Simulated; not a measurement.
A run for the program: R-CCSD(T)/aug-cc-pVDZ on CH3NO (SMILES NC=O) with ghost functions, monomers drawn apart or pushed together.

Input:
```yaml
crystal:
  periodic: [false, false, false]
  atoms:
    - {symbol: N, position_ang: [-1.09438581, -0.41701169, 0.19488816]}
    - {symbol: C, position_ang: [0.17476864, -0.31409176, -0.25772230]}
    - {symbol: O, position_ang: [1.15684880, -0.19003412, 0.44470138]}
    - {symbol: H, position_ang: [-1.26773666, -0.38533571, 1.19083245]}
    - {symbol: H, position_ang: [-1.86450114, -0.51025516, -0.44307836]}
    - {symbol: H, position_ang: [0.24062549, -0.35618308, -1.36008606]}
basis:
  gaussian:
    orbitals: aug-cc-pVDZ
    ghost_atoms:
      - {symbol: Se, position_ang: [0.13652597, 0.03606965, 3.95590411]}
      - {symbol: H, position_ang: [-0.28861656, -0.67145940, 5.17678155]}
      - {symbol: H, position_ang: [0.92122978, -1.11158160, 3.48947558]}
magnetization: {spin_polarized: false}
correlation: {method: ccsd_t, electrons: outside_noble_gas}
scf: {lower_state_search: off}
```

Output:

```
WARN dft: RAYON_NUM_THREADS=1 ignored (pool sized by the plan → 1); use --threads N
Functional definition: HF
these checks for a lower state are left out or cut short: stability, starts, cluster_reference, orbital_swaps, neighbouring_geometries, increment
integrals: 0.38 GiB planned
1311 factors; integrals over basis functions are off by at most 8.0e-4 eV
mean field: 0.34 GiB planned
mean field evaluation 1: about -4594.4754 eV, gradient 4.0e1 eV
mean field evaluation 2: about -4594.4762 eV, gradient 4.0e1 eV
mean field evaluation 4: about -4597.6814 eV, gradient 4.1e0 eV
mean field evaluation 8: about -4597.7358 eV, gradient 3.8e-1 eV
mean field -4597.73738659 eV, -168.9637324988 hartree, gradient 1.5e-6 eV, S^2 0.000000; 0 other end points of the search recorded, 0 dependent functions left out
3 core orbitals not correlated
reference -4597.73738659 eV, -168.9637324988 hartree; 9, 9 occupied and 138, 138 virtual orbitals, 1311 factors
second order -13.88369513 eV of doubles, -0.00000000 eV of singles
coupled cluster: 1.12 GiB planned
cycle   1  -13.85114484 eV  change    3.3e-2 eV  update   1.0e-1
cycle   2  -14.22391796 eV  change   -3.7e-1 eV  update   3.2e-2
cycle   3  -14.33449697 eV  change   -1.1e-1 eV  update   1.8e-2
cycle   4  -14.33095778 eV  change    3.5e-3 eV  update   4.9e-3
cycle   5  -14.32663786 eV  change    4.3e-3 eV  update   2.3e-3
cycle   6  -14.32715354 eV  change   -5.2e-4 eV  update   7.1e-4
cycle   7  -14.32713800 eV  change    1.6e-5 eV  update   2.9e-4
cycle   8  -14.32695202 eV  change    1.9e-4 eV  update   1.1e-4
cycle   9  -14.32692963 eV  change    2.2e-5 eV  update   4.2e-5
cycle  10  -14.32696101 eV  change   -3.1e-5 eV  update   1.9e-5
cycle  11  -14.32694193 eV  change    1.9e-5 eV  update   7.4e-6
perturbative correction -0.51914064 eV, -0.0190780668 hartree
Total energy: -4612.58346917 eV, -169.5093159705 hartree
Checks for a lower state left out: stability, starts, cluster_reference, orbital_swaps, neighbouring_geometries, increment
```

Self-consistency was reached.

Cost: very roughly 27 core-seconds.
